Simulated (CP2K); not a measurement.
# UMP2/cc-pVTZ run of BF2 (SMILES F[B]F)

Aim: the energy change on altering one bond length of BF2 at UMP2/cc-pVTZ, from 2 runs. 

The calculation is run with CP2K 2026.2.

1 further run of the same task is left out (set aside as unsound or not needed).

## 1. The molecule

BF2: 3 atoms, total charge 0, spin state doublet. SMILES: `F[B]F`. The coordinates come from a PBE0-D4/def2-TZVP relaxation.

Bond lengths: F1–B2 1.306 Å, B2–F3 1.306 Å. Angles: F1–B2–F3 121.1°.

## 2. The energy at UMP2/cc-pVTZ

Contents of gas.inp:

```
&FORCE_EVAL
    METHOD QUICKSTEP
    &DFT
        BASIS_SET_FILE_NAME ./cc_pvtz.basis
        POTENTIAL_FILE_NAME POTENTIAL
        MULTIPLICITY 2
        UNRESTRICTED_KOHN_SHAM T
        &QS
            METHOD GAPW
            EPS_DEFAULT 1.0E-10
        &END QS
        &MGRID
            CUTOFF 280
            REL_CUTOFF 50
            NGRIDS 4
        &END MGRID
        &POISSON
            PERIODIC NONE
            POISSON_SOLVER MULTIPOLE
        &END POISSON
        &SCF
            SCF_GUESS ATOMIC
            EPS_SCF 1.0E-06
            MAX_SCF 40
            &OT
                MINIMIZER DIIS
                PRECONDITIONER FULL_ALL
            &END OT
            &OUTER_SCF
                EPS_SCF 1.0E-06
                MAX_SCF 10
            &END OUTER_SCF
        &END SCF
        &XC
            &XC_FUNCTIONAL NONE
            &END XC_FUNCTIONAL
            &HF
                FRACTION 1
                &SCREENING
                    EPS_SCHWARZ 1.0E-10
                &END SCREENING
                &MEMORY
                    MAX_MEMORY 1050
                &END MEMORY
            &END HF
            &WF_CORRELATION
                &MP2
                    METHOD DIRECT_CANONICAL
                &END MP2
                MEMORY 900
            &END WF_CORRELATION
        &END XC
        &PRINT
            &MOMENTS
                PERIODIC F
                REFERENCE COM
                MAX_MOMENT 1
            &END MOMENTS
            &MO_CUBES
                NLUMO 3
                NHOMO -1
                WRITE_CUBE F
            &END MO_CUBES
            &LOWDIN ON
            &END LOWDIN
            &HIRSHFELD OFF
            &END HIRSHFELD
        &END PRINT
    &END DFT
    &SUBSYS
        &CELL
            ABC 8.3 8.8 7.5
            PERIODIC NONE
        &END CELL
        &COORD
            SCALED T
            F    0.57927711   0.39868182   0.53288667
            B    0.55107229   0.54468182   0.53572667
            F    0.42072289   0.60131818   0.46427333
        &END COORD
        &KIND F
            BASIS_SET cc-pVTZ
            POTENTIAL ALL
            LEBEDEV_GRID 194
            RADIAL_GRID 100
        &END KIND
        &KIND B
            BASIS_SET cc-pVTZ
            POTENTIAL ALL
            LEBEDEV_GRID 194
            RADIAL_GRID 100
        &END KIND
    &END SUBSYS
&END FORCE_EVAL

&GLOBAL
    PROJECT gas
    RUN_TYPE ENERGY
    PRINT_LEVEL MEDIUM
&END GLOBAL
```

Launch:

```console
$ OMP_NUM_THREADS=1 cp2k.psmp -i gas.inp > gas.out 2>&1
```

The program printed (excerpt; [...] marks lines left out):

```text
CP2K| version string:                                       CP2K version 2026.2
[...]
 GLOBAL| Method name                                                        CP2K
[...]
 GLOBAL| Run type                                                         ENERGY
[...]
 DFT| Spin unrestricted (spin-polarized) Kohn-Sham calculation               UKS
 DFT| Multiplicity                                                             2
[...]
 DFT| Charge                                                                   0
[...]
 QS| Method:                                                                GAPW
[...]
 QS| Density cutoff [a.u.]:                                                140.0
[...]
 QS| Relative density cutoff [a.u.]:                                        25.0
[...]
                             - Atoms:                                          3
[...]
                             - Spherical basis functions:                     90
[...]
 Number of electrons:                                                         12
[...]
     1 OT DIIS     0.15E+00    8.4     0.20382271      -207.6866566357 -2.08E+02
[...]
    16 OT DIIS     0.15E+00    0.3     0.00000089      -223.7076028410 -2.16E-08
  *** SCF run converged in    16 steps ***
[...]
  Overlap energy of the core charge distribution:               0.00001373790280
  Self energy of the core charge distribution:               -225.37911717840331
  Core Hamiltonian energy:                                    -15.85126787488067
  Hartree energy:                                              33.80365332779547
  Exchange-correlation energy:                                  0.00000000000000
  Hartree-Fock Exchange energy:                               -24.14754557264327
[...]
                     Mulliken Population Analysis
 #  Atom  Element  Kind  Atomic population (alpha,beta) Net charge  Spin moment
       1     F        1         4.624132     4.604255    -0.228387     0.019877
       2     B        2         2.751798     1.791398     0.456804     0.960399
       3     F        1         4.624070     4.604347    -0.228417     0.019723
 # Total charge and spin       12.000000    11.000000    -0.000000     1.000000
[...]
  Dipole moment [Debye]
    X=  0.3841061E+00 Y=  0.3596611E+00 Z=  0.2522237E+00  Total=      0.5835327
[...]
 WARNING : did not converge in ot_eigensolver
 number of iterations          299  exceeded maximum
 current gradient / target gradient   4.7291900611656586E-005  /    1.0000000000000001E-005
[...]
 WARNING : did not converge in ot_eigensolver
 number of iterations          299  exceeded maximum
 current gradient / target gradient   1.4631561968450832E-004  /    1.0000000000000001E-005
[...]
 HOMO - LUMO gap [eV] :   20.021982
[...]
 ENERGY| Total FORCE_EVAL ( QS ) energy [hartree]           -224.315772934835280
[...]
```

Run time: 56 s. Hardware: 1 thread of Arm Neoverse V2, shared host; peak memory 0.42 GiB.

## 3. The distorted shape at the same level

Contents of molecule.xyz:

```xyz
3

F      0.583336    -1.429774     0.153609
B      0.279000     0.240500     0.181300
F     -0.802900     0.738900    -0.354600
```

Contents of mol.inp:

```
&FORCE_EVAL
 METHOD QS
 &DFT
  BASIS_SET_FILE_NAME ./cc_pvtz.basis
  POTENTIAL_FILE_NAME POTENTIAL
  MULTIPLICITY 2
  SPIN_POLARIZED T
  &QS
   METHOD GAPW
   EPS_DEFAULT 1.0E-10
  &END QS
  &MGRID
   CUTOFF 280
   REL_CUTOFF 50
   NGRIDS 4
  &END MGRID
  &POISSON
   PERIODIC NONE
   POISSON_SOLVER MULTIPOLE
  &END POISSON
  &SCF
   SCF_GUESS ATOMIC
   EPS_SCF 1.0E-06
   MAX_SCF 50
   &OT
    MINIMIZER DIIS
    PRECONDITIONER FULL_ALL
   &END OT
   &OUTER_SCF
    EPS_SCF 1.0E-06
    MAX_SCF 10
   &END OUTER_SCF
  &END SCF
  &XC
   &XC_FUNCTIONAL NONE
   &END XC_FUNCTIONAL
   &HF
    FRACTION 1
    &SCREENING
     EPS_SCHWARZ 1.0E-10
    &END SCREENING
    &MEMORY
     MAX_MEMORY 1050
    &END MEMORY
   &END HF
   &WF_CORRELATION
    &MP2
     METHOD DIRECT_CANONICAL
    &END MP2
    MEMORY 900
   &END WF_CORRELATION
  &END XC
  &PRINT
   &MOMENTS
    PERIODIC F
    REFERENCE COM
    MAX_MOMENT 1
   &END MOMENTS
   &MO_CUBES
    NLUMO 3
    NHOMO -1
    WRITE_CUBE F
   &END MO_CUBES
   &LOWDIN ON
   &END LOWDIN
   &HIRSHFELD OFF
   &END HIRSHFELD
  &END PRINT
 &END DFT
 &SUBSYS
  &CELL
   ABC 8.4 9.2 7.5
   PERIODIC NONE
  &END CELL
  &TOPOLOGY
   COORD_FILE_NAME molecule.xyz
   COORD_FILE_FORMAT XYZ
   &CENTER_COORDINATES
   &END CENTER_COORDINATES
  &END TOPOLOGY
  &KIND F
   BASIS_SET cc-pVTZ
   POTENTIAL ALL
   LEBEDEV_GRID 194
   RADIAL_GRID 100
  &END KIND
  &KIND B
   BASIS_SET cc-pVTZ
   POTENTIAL ALL
   LEBEDEV_GRID 194
   RADIAL_GRID 100
  &END KIND
 &END SUBSYS
&END FORCE_EVAL
&GLOBAL
 PROJECT_NAME mol
 RUN_TYPE ENERGY
 PRINT_LEVEL MEDIUM
&END GLOBAL
```

Launch:

```console
$ OMP_NUM_THREADS=1 cp2k.psmp -i mol.inp > mol.out 2>&1
```

The program printed (excerpt; [...] marks lines left out):

```text
CP2K| version string:                                       CP2K version 2026.2
[...]
 GLOBAL| Method name                                                        CP2K
[...]
 GLOBAL| Run type                                                         ENERGY
[...]
 DFT| Spin unrestricted (spin-polarized) Kohn-Sham calculation               UKS
 DFT| Multiplicity                                                             2
[...]
 DFT| Charge                                                                   0
[...]
 QS| Method:                                                                GAPW
[...]
 QS| Density cutoff [a.u.]:                                                140.0
[...]
 QS| Relative density cutoff [a.u.]:                                        25.0
[...]
                             - Atoms:                                          3
[...]
                             - Spherical basis functions:                     90
[...]
 Number of electrons:                                                         12
[...]
     1 OT DIIS     0.15E+00    8.2     0.20314260      -207.0471117355 -2.07E+02
[...]
    16 OT DIIS     0.15E+00    0.4     0.00000057      -223.6351534872 -1.75E-09
  *** SCF run converged in    16 steps ***
[...]
  Overlap energy of the core charge distribution:               0.00000686584222
  Self energy of the core charge distribution:               -225.37911717840331
  Core Hamiltonian energy:                                    -16.30407433479381
  Hartree energy:                                              34.20065868730143
  Exchange-correlation energy:                                  0.00000000000000
  Hartree-Fock Exchange energy:                               -24.00289429039313
[...]
                     Mulliken Population Analysis
 #  Atom  Element  Kind  Atomic population (alpha,beta) Net charge  Spin moment
       1     F        1         4.778252     4.661230    -0.439482     0.117022
       2     B        2         2.628699     1.758450     0.612851     0.870249
       3     F        1         4.593049     4.580320    -0.173369     0.012729
 # Total charge and spin       12.000000    11.000000    -0.000000     1.000000
[...]
  Dipole moment [Debye]
    X= -0.1366410E+00 Y=  0.2431412E+01 Z=  0.2088681E+00  Total=      2.4441888
[...]
 HOMO - LUMO gap [eV] :   16.914285
[...]
 ENERGY| Total FORCE_EVAL ( QS ) energy [hartree]           -224.253237025274501
[...]
```

Wall time 59 s (1 thread of Arm Neoverse V2, shared host); peak memory 0.43 GiB.

## 4. Outcome

At UMP2/cc-pVTZ:

| quantity | value |
| --- | --- |
| first shape: total energy | -224.31577 Eh |
| first shape: dipole moment (of the density that the program reports) | 0.58 D |
| first shape: HOMO energy (Hartree–Fock orbitals) (highest over α and β) | -11.23 eV |
| first shape: LUMO energy (Hartree–Fock orbitals) (lowest over α and β) | 1.91 eV |
| first shape: correlation energy | -608.2 mEh |
| first shape: ⟨S²⟩ of the reference determinant | 0.752 |
| distorted shape: total energy | -224.25324 Eh |
| distorted shape: dipole moment (of the density that the program reports) | 2.44 D |
| distorted shape: HOMO energy (Hartree–Fock orbitals) (highest over α and β) | -12.65 eV |
| distorted shape: LUMO energy (Hartree–Fock orbitals) (lowest over α and β) | 0.72 eV |
| distorted shape: correlation energy | -618.1 mEh |
| distorted shape: ⟨S²⟩ of the reference determinant | 0.759 |
| energy change with the F1–B2 bond stretched from 1.306 to 1.698 Å | 1.702 eV |

**Reading.** With the F1–B2 bond stretched from 1.306 to 1.698 Å the energy rises by 1.70 eV (164 kJ/mol). The first shape isn't relaxed at this level, so the change isn't measured from a minimum.
